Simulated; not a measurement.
Input file for the program: R-B3LYP/def2-TZVPPD on CH4 (SMILES C) with ghost functions, monomers drawn apart or pushed together. Files ending in .json are basis or fitting sets from the Basis Set Exchange.

Input:
```yaml
crystal:
  periodic: [false, false, false]
  atoms:
    - {symbol: C, position_ang: [-0.01987932, 0.01484188, -0.13400056]}
    - {symbol: H, position_ang: [-0.04396800, 0.02985984, -1.22286511]}
    - {symbol: H, position_ang: [-1.03698600, -0.05170507, 0.25018779]}
    - {symbol: H, position_ang: [0.55369735, -0.84723041, 0.20406149]}
    - {symbol: H, position_ang: [0.44769498, 0.92846061, 0.23092090]}
basis:
  gaussian:
    orbitals: def2-TZVPPD.json
    ghost_atoms:
      - {symbol: H, position_ang: [0.06700014, -0.04939810, 4.17243267]}
      - {symbol: H, position_ang: [0.05101273, -0.03867756, 3.42868932]}
hamiltonian:
  xc: {name: B3LYP}
scf: {lower_state_search: off}
```

Task: What total energy does the run end on?

Result: -40.5392 hartree.
